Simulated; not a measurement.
Born–Oppenheimer molecular dynamics of ClH₄NSi (7 atoms, charge 0, multiplicity 1). It starts from a relaxed structure.

The calculation used an electronic-structure code, RKS LDA/STO-3G.

```
ensemble        : NVT, Langevin thermostat
time step       : 0.25 fs
steps asked     : 150
set temperature : 3000 K
friction        : 0.001 /fs
seed            : 471538
```

Frames 1.25 fs apart, positions in Å.

Velocities at 7.5 fs (Å/ps):

```
Si 6.56 -7.17 -5.54
N -3.20 1.38 -5.33
H 26.68 51.76 -44.94
H -40.55 46.90 6.63
H -38.20 3.13 -20.67
H 10.95 -47.82 14.91
Cl -4.11 0.15 8.99
```

```xyz
7
Properties=species:S:1:pos:R:3 time_fs=7.5 energy_less_start_eV=1.264 T=1230
Si 0.040 -0.014 0.030
N 0.092 0.192 1.704
H -0.786 0.654 1.837
H 0.457 -0.077 2.569
H 1.204 0.483 -0.733
H -1.081 0.639 -0.618
Cl -0.782 -1.784 -0.593
7
Properties=species:S:1:pos:R:3 time_fs=8.75 energy_less_start_eV=1.406 T=949
Si 0.049 -0.022 0.024
N 0.087 0.195 1.696
H -0.768 0.723 1.794
H 0.426 -0.030 2.594
H 1.158 0.480 -0.757
H -1.068 0.592 -0.594
Cl -0.786 -1.783 -0.583
7
Properties=species:S:1:pos:R:3 time_fs=10 energy_less_start_eV=1.426 T=932
Si 0.058 -0.030 0.017
N 0.081 0.199 1.686
H -0.767 0.802 1.772
H 0.421 -0.002 2.645
H 1.122 0.463 -0.777
H -1.070 0.576 -0.557
Cl -0.790 -1.784 -0.572
7
Properties=species:S:1:pos:R:3 time_fs=11.25 energy_less_start_eV=1.492 T=894
Si 0.066 -0.038 0.010
N 0.071 0.205 1.677
H -0.763 0.879 1.764
H 0.433 0.018 2.684
H 1.106 0.436 -0.800
H -1.086 0.595 -0.511
Cl -0.794 -1.786 -0.562
7
Properties=species:S:1:pos:R:3 time_fs=12.5 energy_less_start_eV=1.440 T=966
Si 0.076 -0.046 0.005
N 0.061 0.212 1.669
H -0.742 0.942 1.770
H 0.445 0.034 2.685
H 1.112 0.403 -0.829
H -1.113 0.639 -0.462
Cl -0.798 -1.788 -0.552
7
Properties=species:S:1:pos:R:3 time_fs=13.75 energy_less_start_eV=1.225 T=1196
Si 0.084 -0.053 0.001
N 0.049 0.223 1.665
H -0.704 0.985 1.781
H 0.454 0.045 2.646
H 1.140 0.364 -0.869
H -1.133 0.697 -0.404
Cl -0.803 -1.792 -0.543
7
Properties=species:S:1:pos:R:3 time_fs=15 energy_less_start_eV=1.037 T=1393
Si 0.091 -0.058 -0.004
N 0.035 0.237 1.663
H -0.653 1.009 1.794
H 0.466 0.048 2.576
H 1.184 0.320 -0.908
H -1.135 0.761 -0.340
Cl -0.809 -1.797 -0.534
7
Properties=species:S:1:pos:R:3 time_fs=16.25 energy_less_start_eV=1.053 T=1342
Si 0.098 -0.061 -0.009
N 0.021 0.254 1.661
H -0.600 1.025 1.815
H 0.489 0.034 2.504
H 1.230 0.267 -0.944
H -1.116 0.826 -0.277
Cl -0.815 -1.802 -0.525
7
Properties=species:S:1:pos:R:3 time_fs=17.5 energy_less_start_eV=1.036 T=1368
Si 0.104 -0.062 -0.013
N 0.007 0.270 1.658
H -0.565 1.055 1.845
H 0.538 0.005 2.452
H 1.267 0.206 -0.969
H -1.073 0.885 -0.223
Cl -0.821 -1.808 -0.517
7
Properties=species:S:1:pos:R:3 time_fs=18.75 energy_less_start_eV=0.923 T=1521
Si 0.110 -0.062 -0.018
N -0.007 0.286 1.653
H -0.550 1.108 1.879
H 0.611 -0.035 2.420
H 1.292 0.139 -0.972
H -1.004 0.938 -0.180
Cl -0.828 -1.814 -0.510
7
Properties=species:S:1:pos:R:3 time_fs=20 energy_less_start_eV=0.968 T=1437
Si 0.114 -0.061 -0.021
N -0.019 0.299 1.648
H -0.544 1.172 1.918
H 0.684 -0.071 2.390
H 1.303 0.064 -0.954
H -0.921 0.988 -0.158
Cl -0.834 -1.821 -0.502
7
Properties=species:S:1:pos:R:3 time_fs=21.25 energy_less_start_eV=1.085 T=1266
Si 0.117 -0.058 -0.025
N -0.029 0.311 1.645
H -0.528 1.226 1.955
H 0.735 -0.094 2.344
H 1.305 -0.012 -0.921
H -0.836 1.035 -0.161
Cl -0.841 -1.829 -0.495
```

Of the whole run (38 fs, mean temperature of the second half 1501 K): The mean temperature of the second half is 50 % below the set value. A run of 0.037 ps of so small a system gives no equilibrium averages. Limits of this set-up: minimal basis.

The run took 110 s on 1 thread of Arm Neoverse V1 (shared host), peak memory 0.075 GiB.
